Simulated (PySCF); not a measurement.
## 2-Chlorothiophene: calculation and literature

Structure with atom numbers: `[Cl:1][c:2]1[cH:3][cH:4][cH:5][s:6]1`; H(Xn) means a hydrogen on atom n.

PySCF 2.14.0 with density-fitted response routines calculation with PBE0-D3(BJ)/def2-TZVP structure and σ from GIAO-B97-2/pcSseg-2; relativity neglected, isolated molecule, one conformer.

Reference values: estimated from measurements, as parent shift plus tabulated substituent increment (solution, not stated per compound (mostly CDCl3 or CCl4); Pretsch, Buehlmann, Badertscher, Structure Determination of Organic Compounds, 4th ed. (2009)).
| atoms | quantity | reference | computed | computed, scaled |
| --- | --- | --- | --- | --- |
| H(C5) | δ 1H | 6.92 | 7.12 | 6.82 |
| H(C3) | δ 1H | 6.79 | 7.11 | 6.81 |
| H(C4) | δ 1H | 6.74 | 7.11 | 6.81 |

Computed shifts are σ(ref) − σ with the named reference compound (TMS for H and C) calculated as an isolated molecule at the same level. The measured values may be among those fitted. Empirical linear scaling, fitted to shifts measured mostly in CDCl3 for H and C (δ vs TMS): 1H (scatter 0.14 ppm rms, 0.16 ppm with the 4 outliers that the fit left out). Occasional misses reach two or three times the rms, and more in compound classes unlike the fitted ones.

Task: How far are the unscaled 1H shifts from the references?

Result: Mean signed difference +0.30 ppm, mean absolute 0.30 ppm over 3 comparisons; the largest is +0.37 ppm at H(C4) (hydrogen on an aromatic CH).

Run time: the B97-2/pcSseg-2 NMR shielding run behind this (9 atoms in its input) took 54 s (wall time) on one thread of Arm Neoverse N1, with a peak memory of 1 GiB. The host was shared with other jobs.
